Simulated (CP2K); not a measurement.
# SiNH4F (SMILES N[SiH2]F): B3LYP/6-31G(d) (spherical functions)

Aim: the energy change on altering one bond length of SiNH4F at B3LYP/6-31G* (spherical functions), from 2 runs. 

The results are computed with CP2K 2026.2.

4 further runs of the same task are left out: 2 that didn't finish, 2 set aside as unsound or not needed.

**1. The structure to begin with**

The species is SiNH4F (7 atoms), meant as a singlet with charge 0. As SMILES, `N[SiH2]F`. The shape is that of a PBE0-D4/def2-TZVP optimisation. This is one conformer, not always the lowest.

Bond lengths: N1–Si2 1.696 Å, Si2–F3 1.605 Å, N1–H4 1.006 Å, N1–H5 1.006 Å, Si2–H6 1.479 Å, Si2–H7 1.479 Å. Angles: N1–Si2–F3 114.6°, N1–Si2–H6 108.3°, N1–Si2–H7 108.3°, F3–Si2–H6 105.8°, F3–Si2–H7 105.8°, Si2–N1–H4 122.0°, Si2–N1–H5 122.0°, H6–Si2–H7 114.0°, H4–N1–H5 111.8°.

**2. The energy at B3LYP/6-31G(d) (spherical functions)**

Input file calc.inp:

```
&GLOBAL
  PROJECT calc
  RUN_TYPE ENERGY
  PRINT_LEVEL MEDIUM
&END

&FORCE_EVAL
  METHOD QS
  &DFT
    BASIS_SET_FILE_NAME ./6_31gs.basis
    POTENTIAL_FILE_NAME POTENTIAL
    CHARGE 0
    MULTIPLICITY 1
    &QS
      METHOD GAPW
      EPS_DEFAULT 1.0E-10
    &END
    &MGRID
      CUTOFF 280
      REL_CUTOFF 50
      NGRIDS 4
    &END
    &POISSON
      PERIODIC NONE
      POISSON_SOLVER MULTIPOLE
    &END
    &SCF
      SCF_GUESS ATOMIC
      EPS_SCF 1.0E-06
      MAX_SCF 30
      &OT ON
        MINIMIZER DIIS
        PRECONDITIONER FULL_ALL
      &END
      &OUTER_SCF
        EPS_SCF 1.0E-06
        MAX_SCF 5
      &END
    &END
    &XC
      &XC_FUNCTIONAL
        &HYB_GGA_XC_B3LYP
        &END
      &END
      &HF
        FRACTION 0.2
        &SCREENING
          EPS_SCHWARZ 1.0E-10
          SCREEN_ON_INITIAL_P F
        &END
        &INTERACTION_POTENTIAL
          POTENTIAL_TYPE COULOMB
        &END
        &MEMORY
          MAX_MEMORY 1050
        &END
      &END
    &END
    &PRINT
      &MOMENTS
        PERIODIC F
        REFERENCE COM
        MAX_MOMENT 1
      &END
      &MO_CUBES
        NLUMO 1
        NHOMO -1
        WRITE_CUBE F
      &END
      &LOWDIN ON
      &END
      &HIRSHFELD OFF
      &END
      &MO_MOLDEN ON
        NDIGITS 8
        NLUMO 1
      &END
    &END
  &END
  &SUBSYS
    &CELL
      ABC [angstrom] 10.5 9.3 10.2
      PERIODIC NONE
    &END
    &COORD
      UNIT bohr
      N     -1.4390264     0.6406172    -1.1814568
      Si     1.0036335    -0.2186413     0.7056237
      F      0.9733979    -3.1254180     1.5680947
      H     -1.4864586     0.1986102    -3.0303648
      H     -3.1788973     0.9703744    -0.4883052
      H      0.8615261     1.2778328     3.0626791
      H      3.3814759     0.1285014    -0.7224423
    &END
    &TOPOLOGY
      &CENTER_COORDINATES
      &END
    &END
    &KIND N
      BASIS_SET 6-31Gs
      POTENTIAL ALL
      LEBEDEV_GRID 194
      RADIAL_GRID 100
    &END
    &KIND Si
      BASIS_SET 6-31Gs
      POTENTIAL ALL
      LEBEDEV_GRID 194
      RADIAL_GRID 100
    &END
    &KIND F
      BASIS_SET 6-31Gs
      POTENTIAL ALL
      LEBEDEV_GRID 194
      RADIAL_GRID 100
    &END
    &KIND H
      BASIS_SET 6-31Gs
      POTENTIAL ALL
      LEBEDEV_GRID 194
      RADIAL_GRID 100
    &END
  &END
&END
```

The run is started by

```console
OMP_NUM_THREADS=1 cp2k.psmp -i calc.inp > calc.out 2>&1
```

Log:

```text
CP2K| version string:                                       CP2K version 2026.2
[...]
 GLOBAL| Method name                                                        CP2K
[...]
 GLOBAL| Run type                                                         ENERGY
[...]
 DFT| Spin restricted Kohn-Sham (RKS) calculation                            RKS
 DFT| Multiplicity                                                             1
[...]
 DFT| Charge                                                                   0
[...]
 FUNCTIONAL| HYB_GGA_XC_B3LYP:
[...]
 QS| Method:                                                                GAPW
[...]
 QS| Density cutoff [a.u.]:                                                140.0
[...]
 QS| Relative density cutoff [a.u.]:                                        25.0
[...]
                             - Atoms:                                          7
[...]
                             - Spherical basis functions:                     54
[...]
 Number of electrons:                                                         34
[...]
     1 OT DIIS     0.15E+00    3.9     0.71479861      -404.0291901278 -4.04E+02
[...]
     7 OT DIIS     0.15E+00    1.3     0.00000073      -446.5689896309 -5.19E-10
  *** SCF run converged in     7 steps ***
[...]
  Overlap energy of the core charge distribution:               0.00000060465321
  Self energy of the core charge distribution:               -283.66526950818792
  Core Hamiltonian energy:                                   -171.54735655904224
  Hartree energy:                                              72.32799098466631
  Exchange-correlation energy:                                -10.88816123307982
  Hartree-Fock Exchange energy:                                -7.71500249684381
[...]
                     Mulliken Population Analysis
 #  Atom  Element  Kind  Atomic population                           Net charge
       1     N        1          7.859119                             -0.859119
       2     Si       2         13.201014                              0.798986
       3     F        3          9.400244                             -0.400244
       4     H        4          0.661566                              0.338434
       5     H        4          0.661472                              0.338528
       6     H        4          1.108193                             -0.108193
       7     H        4          1.108391                             -0.108391
 # Total charge                             34.000000                  0.000000
[...]
  Dipole moment [Debye]
    X= -0.1331946E+01 Y=  0.9735858E+00 Z= -0.1186327E+01  Total=      2.0320727
[...]
 HOMO - LUMO gap [eV] :    8.712777
 ENERGY| Total FORCE_EVAL ( QS ) energy [hartree]           -446.568989630941871
[...]
```

It took 54 s on 1 thread of Arm Neoverse V1, shared host; peak memory 0.57 GiB.

**3. The distorted shape at the same level**

Input file run.inp:

```
&FORCE_EVAL
 METHOD QUICKSTEP
 &DFT
  BASIS_SET_FILE_NAME ./6_31gs.basis
  POTENTIAL_FILE_NAME POTENTIAL
  CHARGE 0
  MULTIPLICITY 1
  &QS
   METHOD GAPW
   EPS_DEFAULT 1.0E-10
  &END QS
  &MGRID
   CUTOFF 280
   REL_CUTOFF 50
   NGRIDS 4
  &END MGRID
  &POISSON
   PERIODIC NONE
   POISSON_SOLVER MULTIPOLE
  &END POISSON
  &SCF
   SCF_GUESS ATOMIC
   EPS_SCF 1.0E-07
   MAX_SCF 100
   ADDED_MOS 3
   &DIAGONALIZATION
    ALGORITHM STANDARD
   &END DIAGONALIZATION
   &MIXING
    METHOD DIRECT_P_MIXING
    ALPHA 0.4
   &END MIXING
  &END SCF
  &XC
   &XC_FUNCTIONAL
    &HYB_GGA_XC_B3LYP
    &END HYB_GGA_XC_B3LYP
   &END XC_FUNCTIONAL
   &HF
    FRACTION 0.2
    &SCREENING
     EPS_SCHWARZ 1.0E-10
     SCREEN_ON_INITIAL_P F
    &END SCREENING
    &INTERACTION_POTENTIAL
     POTENTIAL_TYPE COULOMB
    &END INTERACTION_POTENTIAL
    &MEMORY
     MAX_MEMORY 1050
    &END MEMORY
   &END HF
  &END XC
  &PRINT
   &MOMENTS
    PERIODIC F
    REFERENCE COM
    MAX_MOMENT 1
   &END MOMENTS
   &MO ON
    ENERGIES T
    OCCUPATION_NUMBERS T
    NDIGITS 6
    &EACH
     QS_SCF 0
    &END EACH
    ADD_LAST NUMERIC
   &END MO
   &LOWDIN ON
   &END LOWDIN
   &HIRSHFELD OFF
   &END HIRSHFELD
   &MO_MOLDEN ON
    NDIGITS 8
   &END MO_MOLDEN
  &END PRINT
 &END DFT
 &SUBSYS
  &CELL
   ABC [angstrom] 10.7 9.3 10.2
   PERIODIC NONE
  &END CELL
  &COORD
   N     -0.485305     0.286653    -0.735234
   Si     0.807295    -0.168047     0.263366
   F      0.791295    -1.706247     0.719766
   H     -0.510405     0.052753    -1.713634
   H     -1.682200     0.513500    -0.258400
   H      0.732095     0.623853     1.510666
   H      2.065595     0.015653    -0.492334
  &END COORD
  &TOPOLOGY
   &CENTER_COORDINATES
   &END CENTER_COORDINATES
  &END TOPOLOGY
  &KIND N
   BASIS_SET 6-31Gs
   POTENTIAL ALL
   LEBEDEV_GRID 194
   RADIAL_GRID 100
  &END KIND
  &KIND Si
   BASIS_SET 6-31Gs
   POTENTIAL ALL
   LEBEDEV_GRID 194
   RADIAL_GRID 100
  &END KIND
  &KIND F
   BASIS_SET 6-31Gs
   POTENTIAL ALL
   LEBEDEV_GRID 194
   RADIAL_GRID 100
  &END KIND
  &KIND H
   BASIS_SET 6-31Gs
   POTENTIAL ALL
   LEBEDEV_GRID 194
   RADIAL_GRID 100
  &END KIND
 &END SUBSYS
&END FORCE_EVAL

&GLOBAL
 PROJECT run
 RUN_TYPE ENERGY
 PRINT_LEVEL MEDIUM
&END GLOBAL
```

The run is started by

```console
OMP_NUM_THREADS=1 cp2k.psmp run.inp > run.out
```

Log:

```text
CP2K| version string:                                       CP2K version 2026.2
[...]
 GLOBAL| Method name                                                        CP2K
[...]
 GLOBAL| Run type                                                         ENERGY
[...]
 DFT| Spin restricted Kohn-Sham (RKS) calculation                            RKS
 DFT| Multiplicity                                                             1
[...]
 DFT| Charge                                                                   0
[...]
 FUNCTIONAL| HYB_GGA_XC_B3LYP:
[...]
 QS| Method:                                                                GAPW
[...]
 QS| Density cutoff [a.u.]:                                                140.0
[...]
 QS| Relative density cutoff [a.u.]:                                        25.0
[...]
                             - Atoms:                                          7
[...]
                             - Spherical basis functions:                     54
[...]
 Number of electrons:                                                         34
[...]
     1 P_Mix/Diag. 0.40E+00    3.9     0.48966656      -446.7013700754 -4.47E+02
[...]
    14 DIIS/Diag.  0.29E-06    1.3     0.00000008      -446.5277791387  2.84E-13
  *** SCF run converged in    14 steps ***
[...]
  Overlap energy of the core charge distribution:               0.00000037081086
  Self energy of the core charge distribution:               -283.66526950818792
  Core Hamiltonian energy:                                   -171.82151539492301
  Hartree energy:                                              72.56717555466932
  Exchange-correlation energy:                                -10.81399241885935
  Hartree-Fock Exchange energy:                                -7.69225516391573
[...]
                     Mulliken Population Analysis
 #  Atom  Element  Kind  Atomic population                           Net charge
       1     N        1          7.807336                             -0.807336
       2     Si       2         13.197407                              0.802593
       3     F        3          9.400185                             -0.400185
       4     H        4          0.658949                              0.341051
       5     H        4          0.720567                              0.279433
       6     H        4          1.108771                             -0.108771
       7     H        4          1.106783                             -0.106783
 # Total charge                             34.000000                  0.000000
[...]
  Dipole moment [Debye]
    X= -0.1408894E+01 Y=  0.9859121E+00 Z= -0.1150562E+01  Total=      2.0690094
 ENERGY| Total FORCE_EVAL ( QS ) energy [hartree]           -446.527779138747348
[...]
```

Wall time 22 s (1 thread of Arm Neoverse V1, shared host); peak memory 0.57 GiB.

**4. What came out**

Level: B3LYP/6-31G* (spherical functions).

| quantity | value |
| --- | --- |
| first shape: total energy | -446.56899 Eh |
| first shape: dipole moment | 2.03 D |
| first shape: HOMO energy | -7.50 eV |
| first shape: LUMO energy | 1.21 eV |
| first shape: HOMO–LUMO gap | 8.71 eV |
| distorted shape: total energy | -446.52778 Eh |
| distorted shape: dipole moment | 2.07 D |
| distorted shape: HOMO energy | -7.39 eV |
| distorted shape: LUMO energy | -0.20 eV |
| distorted shape: HOMO–LUMO gap | 7.19 eV |
| energy change with the N1–H5 bond stretched from 1.006 to 1.308 Å | 1.121 eV |

In words: With the N1–H5 bond stretched from 1.006 to 1.308 Å the energy rises by 1.12 eV (108 kJ/mol). The first shape isn't relaxed at this level, so the change isn't measured from a minimum.
